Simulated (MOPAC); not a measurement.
# C4H12N2 (1,2-diamino-2-methylpropane): RM1

Aim: the vertical ionisation energy of C4H12N2 (1,2-diamino-2-methylpropane) at RM1, from 2 runs. 

Program for the calculation: MOPAC 23.2.5.

16 further runs of the same task are left out: 4 that didn't finish, 12 set aside as unsound or not needed.

## Step 1: The structure to begin with

The species is C4H12N2 (18 atoms), meant as a singlet with charge 0. As SMILES, `CC(C)(N)CN`. The shape was relaxed beforehand at RM1. This is one conformer, not always the lowest.

Some bond lengths: C1–C2 1.533 Å, C2–C3 1.538 Å, C2–N4 1.467 Å, C2–C5 1.560 Å, C5–N6 1.456 Å, C1–H7 1.100 Å, C1–H8 1.100 Å, C1–H9 1.099 Å, C3–H10 1.099 Å, C3–H11 1.099 Å, C3–H12 1.100 Å, N4–H13 1.014 Å, N4–H14 1.014 Å, C5–H15 1.116 Å, C5–H16 1.115 Å, N6–H17 1.016 Å. Some angles: C1–C2–C3 108.7°, C1–C2–N4 109.0°, C1–C2–C5 110.2°, C3–C2–N4 112.7°, C3–C2–C5 108.5°, N4–C2–C5 107.8°, C2–C5–N6 115.2°, C2–C1–H7 112.9°, C2–C1–H8 112.3°, C2–C1–H9 111.6°.

## Step 2: The harmonic vibrations at RM1

job.mop

```
RM1 FORCE THERMO AUX(PRECISION=9) THREADS=1
C4H12N2 frequencies

C      0.340217 +1    -1.355977 +1     0.596590 +1
C      0.162261 +1    -0.075725 +1    -0.227509 +1
C      1.543185 +1     0.388803 +1    -0.720121 +1
N     -0.770432 +1    -0.342395 +1    -1.327560 +1
C     -0.452500 +1     1.053451 +1     0.656737 +1
N     -1.790677 +1     0.786084 +1     1.162999 +1
H     -0.615963 +1    -1.821539 +1     0.876505 +1
H      0.906450 +1    -2.127422 +1     0.053472 +1
H      0.890341 +1    -1.164478 +1     1.528822 +1
H      2.238036 +1     0.570523 +1     0.111655 +1
H      2.023476 +1    -0.354166 +1    -1.372934 +1
H      1.491542 +1     1.323936 +1    -1.296161 +1
H     -0.885866 +1     0.450220 +1    -1.949417 +1
H     -0.531840 +1    -1.170100 +1    -1.861602 +1
H     -0.485762 +1     2.009540 +1     0.081858 +1
H      0.228338 +1     1.260107 +1     1.515472 +1
H     -1.814351 +1     0.006836 +1     1.814683 +1
H     -2.461344 +1     0.610188 +1     0.418444 +1
```

On the command line:

```bash
mopac job.mop
```

job.out:

```text
MOPAC v23.2.5
RM1 CALCULATION RESULTS
[...]
           Empirical Formula: C4 H12 N2  =    18 atoms
      MOLECULAR POINT GROUP   :   C1
[...]
 DIPOLE           X         Y         Z       TOTAL
 POINT-CHG.    -0.167     0.767     0.108     0.792
 HYBRID        -0.218     1.079     1.301     1.704
 SUM           -0.384     1.846     1.409     2.354
          GRADIENT NORM =   0.12225
[...]
          ZERO POINT ENERGY     101.292 KCAL/MOL
[...]
 FREQUENCY            96.41         C  5 -- N  6         +21.1% (650.9%)      0.0%
[...]
 FREQUENCY           198.37         C  3 -- H 11         +16.6% (201.5%)      1.0%
[...]
 FREQUENCY          3308.43         N  6 -- H 18         +67.7% ( 83.8%)     98.2%
[...]
 FREQUENCY          3330.68         N  6 -- H 17         +69.1% ( 82.0%)     99.3%
[...]
 FREQUENCY          3333.84         N  4 -- H 13         +62.7% ( 80.7%)     98.0%
[...]
 FREQUENCY          3347.48         N  4 -- H 14         +63.9% ( 78.9%)     99.1%
[...]
   TEMP. (K)   PARTITION FUNCTION   H.O.F.    ENTHALPY  HEAT CAPACITY ENTROPY
                                   KCAL/MOL   CAL/MOLE    CAL/K/MOL  CAL/K/MOL
 298.00  VIB.     0.3486D+02                  3207.3859    23.9431    17.8202
         ROT.     0.1603D+06                   888.2803     2.9808    26.7973
         INT.     0.5589D+07                  4095.6662    26.9239    44.6175
         TRA.     0.8002D+27                  1480.4672     4.9680    39.3399
         TOT.                      -23.384    5576.1334    31.8919    83.9574
 200.00  VIB.     0.6372D+01                  1293.1341    15.2361    10.1459
         ROT.     0.8815D+05                   596.1613     2.9808    25.6086
[...]
           FORCE CONSTANT IN CARTESIAN COORDINATES (Millidynes/A)
    ATOM   CHEMICAL       X               Y               Z
   NUMBER   SYMBOL  FORCE CONSTANT  FORCE CONSTANT  FORCE CONSTANT
      1       C        7.644424        7.918272        7.937860
      2       C        8.251688        7.749291        8.013844
      3       C        7.883851        7.531232        7.947127
      4       N        9.172533        2.736687        9.494514
      5       C        7.906811        8.291810        7.150153
      6       N        7.805478        8.355499        4.631733
      7       H        1.437620        4.421670        0.655983
      8       H        1.402986        2.025808        3.061281
      9       H        1.356935        1.187834        3.935773
     10       H        1.149650        1.897814        3.444875
[...]
 * JOB ENDED NORMALLY *
[...]
```

Run time: 0.53 s. Hardware: 1 thread of Arm Neoverse N1, shared host.

## Step 3: The doublet cation: a single-point energy at RM1

run.mop

```
RM1 CHARGE=1 1SCF UHF DOUBLET DISP THREADS=1 AUX(PRECISION=6)
C4H12N2

C 0.340217 1 -1.355977 1 0.596590 1
C 0.162261 1 -0.075725 1 -0.227509 1
C 1.543185 1 0.388803 1 -0.720121 1
N -0.770432 1 -0.342395 1 -1.327560 1
C -0.452500 1 1.053451 1 0.656737 1
N -1.790677 1 0.786084 1 1.162999 1
H -0.615963 1 -1.821539 1 0.876505 1
H 0.906450 1 -2.127422 1 0.053472 1
H 0.890341 1 -1.164478 1 1.528822 1
H 2.238036 1 0.570523 1 0.111655 1
H 2.023476 1 -0.354166 1 -1.372934 1
H 1.491542 1 1.323936 1 -1.296161 1
H -0.885866 1 0.450220 1 -1.949417 1
H -0.531840 1 -1.170100 1 -1.861602 1
H -0.485762 1 2.009540 1 0.081858 1
H 0.228338 1 1.260107 1 1.515472 1
H -1.814351 1 0.006836 1 1.814683 1
H -2.461344 1 0.610188 1 0.418444 1
```

On the command line:

```bash
mopac run.mop
```

run.out, shortened:

```text
MOPAC v23.2.5
RM1 CALCULATION RESULTS
[...]
           Empirical Formula: C4 H12 N2  =    18 atoms
      MOLECULAR POINT GROUP   :   C1
[...]
     SCF FIELD WAS ACHIEVED
[...]
                              SUM =        170.65808 KCAL/MOL = FINAL HEAT OF FORMATION
          TOTAL ENERGY            =      -1084.32688 EV
          ELECTRONIC ENERGY       =      -4816.97394 EV
          CORE-CORE REPULSION     =       3732.64705 EV
          COSMO AREA              =        138.21 SQUARE ANGSTROMS
          COSMO VOLUME            =        134.88 CUBIC ANGSTROMS
          IONIZATION POTENTIAL    =         14.277049 EV
          ALPHA SOMO LUMO (EV)    =        -14.313 -4.047
          BETA  SOMO LUMO (EV)    =        -14.277 -7.661
          NO. OF ALPHA ELECTRONS  =         19
          NO. OF BETA  ELECTRONS  =         18
          MOLECULAR WEIGHT        =         88.1522         POINT GROUP:  C1
[...]
                             CARTESIAN COORDINATES
   1    C        0.340217000    -1.355977000     0.596590000
[...]
              NET ATOMIC CHARGES AND DIPOLE CONTRIBUTIONS
  ATOM NO.   TYPE          CHARGE      No. of ELECS.   s-Pop       p-Pop
    1          C          -0.243040        4.2430     1.16628     3.07676
    2          C           0.178328        3.8217     1.17888     2.64279
    3          C          -0.257233        4.2572     1.17143     3.08580
    4          N          -0.489255        5.4893     1.58650     3.90275
    5          C          -0.152806        4.1528     1.19858     2.95423
    6          N           0.067477        4.9325     1.52712     3.40540
    7          H           0.080180        0.9198     0.91982
    8          H           0.122012        0.8780     0.87799
    9          H           0.095855        0.9041     0.90415
   10          H           0.100966        0.8990     0.89903
   11          H           0.118450        0.8816     0.88155
   12          H           0.093555        0.9064     0.90645
[...]
 DIPOLE           X         Y         Z       TOTAL
 POINT-CHG.    -3.367     1.656     2.925     4.757
 HYBRID         0.196     0.142    -0.377     0.448
 SUM           -3.170     1.797     2.548     4.447
[...]
                    (S**2)  =    0.765785
[...]
 * JOB ENDED NORMALLY *
[...]
```

Run time: 0.06 s. Hardware: 1 thread of Arm Neoverse N1, shared host.

## Step 4: Outcome

Level: RM1.

| quantity | value |
| --- | --- |
| run 2, RM1: heat of formation | -23.4 kcal/mol |
| run 2, RM1: lowest harmonic wavenumber | 96 cm⁻¹ |
| run 2, RM1: highest harmonic wavenumber | 3347 cm⁻¹ |
| run 2, RM1: zero-point energy | 423.8 kJ/mol |
| doublet cation: total energy | -39.84828 Eh |
| doublet cation: HOMO energy (over α and β) | -14.28 eV |
| doublet cation: LUMO energy (over α and β) | -7.66 eV |
| doublet cation: heat of formation | 170.7 kcal/mol |
| doublet cation: ⟨S²⟩ | 0.766 |
| vertical ionisation energy (to the doublet cation) | 8.414 eV |

The vertical ionisation energy comes to 8.41 eV (812 kJ/mol). All 48 modes (run 2, RM1) are real, so the shape is a minimum at this level.
